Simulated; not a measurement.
The volume per atom in a series of structures.

Cell A: Hf (hcp, P6₃/mmc), 2 atoms in the cell, k-point mesh 24×24×12 on the run's own vectors.
```yaml
crystal:
  lattice:
    - [3.20450, 0.00000, 0.00000]
    - [-1.60225, 2.77518, 0.00000]
    - [0.00000, 0.00000, 5.07234]
  atoms:
    - { symbol: Hf, position: [0.33333, 0.66667, 0.25000] }
    - { symbol: Hf, position: [0.66667, 0.33333, 0.75000] }
```

Cell B: Hf (bcc, Im-3m), 1 atom in the cell; this is a cell whose start was taken from, or built on, an entry of a structure database, and that this text hasn't matched to a measured one, k-point mesh 24×24×24 on the run's own vectors.
```
Hf
1.0
   -1.77460     1.77460     1.77460
    1.77460    -1.77460     1.77460
    1.77460     1.77460    -1.77460
Hf
1
Cartesian
  0.00000   0.00000   0.00000
```

Computed with an electronic-structure code (plane waves, PAW), the program's default PAW set. Each column's cells are at rest at that level. The cells printed are the PBE ones. Hcp is hafnium's ground state; bcc is its high-temperature form, which in a static calculation is dynamically unstable and is held here by symmetry. No structure search was made. The meshes named are those of the closing points.

Values (Å³):

```json
[
 {"system": "A", "PBE": "22.55", "r2SCAN (own geometry)": "22.36"},
 {"system": "B", "PBE": "22.35", "r2SCAN (own geometry)": "22.23"}
]
```

With PBE the value of A exceeds that of B by 0.2 Å³. With r2SCAN (own geometry) the value of A exceeds that of B by about 0.1 Å³.

The program is a code for electronic structure.
